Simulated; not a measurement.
Input:

```yaml
crystal:
  periodic: [false, false, false]
  atoms:
    - { symbol: Si, position_ang: [0.0, 0.0, 0.0] }
    - { symbol: H, position_ang: [0.0, 0.0, 1.81] }
    - { symbol: H, position_ang: [1.3768, 0.0, -0.4862] }
    - { symbol: H, position_ang: [-0.6877, 1.1914, -0.4862] }
    - { symbol: H, position_ang: [-0.6877, -1.1914, -0.4862] }
    - { symbol: F, position_ang: [-1.7936, 0.0, 0.596] }
    - { symbol: H, position_ang: [-0.9735, 0.0, 1.693] }
basis:
  gaussian: { orbitals: def2-SVP }
hamiltonian:
  xc: b3lyp
  dispersion: d4
relax:
  f_tol: 0.15
  max_steps: 25
  restrain:
    - { distance: [0, 5], at: 1.59, k: 30.0 }
    - { distance: [6, 1], at: 0.66, k: 30.0 }
    - { distance: [0, 1], at: 2.66, k: 30.0 }
    - { distance: [6, 5], at: 2.12, k: 30.0 }
```

Run as:

```bash
$ dft run input.yaml --threads 1 --pin off --max-ram 2048MiB --backend cpu --events-out ev --progress --plain --runs-dir out
```

Hardware: 1 thread of Arm Neoverse V1, on a shared host.

Roughly how long does this run take, and how much memory?

11 s, with a peak of 0.11 GiB, for 8 ionic steps.
